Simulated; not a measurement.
Relaxing Ga₃Sb

All numbers below come from an electronic-structure code, DFT PBE, scalar-relativistic, plane waves, PAW.

The start puts Ga₃Sb on the anti-BiF3 (D0_3) structure type (Fm-3m, No. 225), with Sb in place of Bi, Ga in place of F, at a guessed volume.

Input of the last, converged step (default PAW datasets):

```yaml
crystal:
  lattice:
    - [0.0, 3.525810996, 3.525810996]
    - [3.525810996, 0.0, 3.525810996]
    - [3.525810996, 3.525810996, 0.0]
  atoms:
    - { symbol: Ga, position: [0.5, 0.5, 0.5] }
    - { symbol: Ga, position: [0.25, 0.25, 0.25] }
    - { symbol: Ga, position: [0.75, 0.75, 0.75] }
    - { symbol: Sb, position: [0.0, 0.0, 0.0] }
basis:
  ecutwfc: 420
kpoints:
  mp_grid: { grid: [12, 12, 12] }
hamiltonian:
  xc: pbe
scf:
  occupations: { method: gaussian, width: 0.1 }
output:
  forces: true
  stress: true
  eigenvalues: true
  write_density: true
  write_potential: true
  elf: true
  volumetric_format: npy
relax:
  adjacent_minimum: "off"
  f_tol: 0.01
  max_steps: 80
  cell: { stress_tol: 0.05 }
```

Launched as:

```bash
dft run input.yaml --threads 1 --pin off --max-ram 2560MiB --backend cpu --events-out ev --progress --plain --runs-dir out
```

It took 40 s on 1 thread of Intel(R) Xeon(R) Platinum 8259CL CPU @ 2.50GHz (Skylake/Cascade Lake), on a shared host, peak memory 0.54 GiB.

The program printed at the end:

```
SCF converged after 5 iterations
Free energy (F): -17833.191644 eV
Harris-Foulkes:  -17833.191644 eV  (|F-HF|=3.27e-11)
Internal energy: -17833.179635 eV  (E = F + TS)
E sigma→0 (E₀):  -17833.185640 eV
Entropy (-TS):   -0.012009 eV (-3.002 meV/atom)
Fermi energy:    9.788218 eV
--- Per-component energies (eV) ---
  E_band       = -276.442827
  E_kinetic    = 548.894582
  E_local      = -6933.570258  (includes V_loc(G=0)·N_el)
  E_nonlocal   = 1626.744712
  E_hartree    = 3228.908470
  E_xc         = -346.412505
  E_vxc        = -270.102548  (∫ρ·V_xc dr)
  E_paw        = -10528.934596  (= ΣΔE_a)
  E_vpaw       = -1706.226219  (= ΣTr[D̂ρ^β])
  E_aug_tail   = -0.000375  (compensation charges beyond the density's cutoff)
  E_ewald      = -5428.809664
  E_smearing   = -0.012009  (= −TS)
  E_closure    =  0.000000  (closes the sum)
  Σ components = -17833.191644   (vs F -17833.191644, Δ=0.00e0)
--- Forces (eV/Å), atoms counted from 1 ---
  atom   1  Ga     0.00000000     0.00000000     0.00000000
  atom   2  Ga     0.00000000     0.00000000     0.00000000
  atom   3  Ga     0.00000000     0.00000000     0.00000000
  atom   4  Sb     0.00000000     0.00000000     0.00000000
  max |Σ_I F_I| component: 1.85e-17 eV/Å
--- Stress (GPa, compression-positive) ---
        0.006619       0.000000       0.000000
        0.000000       0.006619       0.000000
        0.000000       0.000000       0.006619
  P = ⅓ Tr σ = 0.0066 GPa (0.066 kbar)
--- Relaxed structure (1 steps of the walk, 1 accepted, 1 SCFs on fresh bases) ---
  F+E_penalty+E_count = -17833.19164389 eV   max|allowed force component| = 6.939e-18 eV/Å   (the final SCF, on the basis selected at the relaxed cell)
  cell:  # Å, volume = 87.6611 Å³
    - [0.0, 3.525811, 3.525811]
    - [3.525811, 0.0, 3.525811]
    - [3.525811, 3.525811, 0.0]
  atoms:
    - { symbol: Ga, position: [0.5, 0.5, 0.5] }
    - { symbol: Ga, position: [0.25, 0.25, 0.25] }
    - { symbol: Ga, position: [0.75, 0.75, 0.75] }
    - { symbol: Sb, position: [0.0, 0.0, 0.0] }
```

Absolute energies hang on the potentials; compare differences alone.

The result has space group Fm-3m (No. 225). Ga on Wyckoff site b (1 atom of the primitive cell) is coordinated by 8 Ga at 3.05 Å and 6 Sb at 3.53 Å; Ga on Wyckoff site c (2 atoms of the primitive cell) is coordinated by 4 Ga at 3.05 Å, 4 Sb at 3.05 Å and 6 Ga at 3.53 Å; Sb has 8 Ga at 3.05 Å and 6 Ga at 3.53 Å.

Against the elements it lies at 0.09 eV/atom. Formation energies are uncorrected and refer to the elements' standard structures at the same level.

The k mesh leaves about 4 meV/atom of noise in metals. Spin–orbit coupling is left out.

A structure relaxed within its symmetry needn't be a true minimum.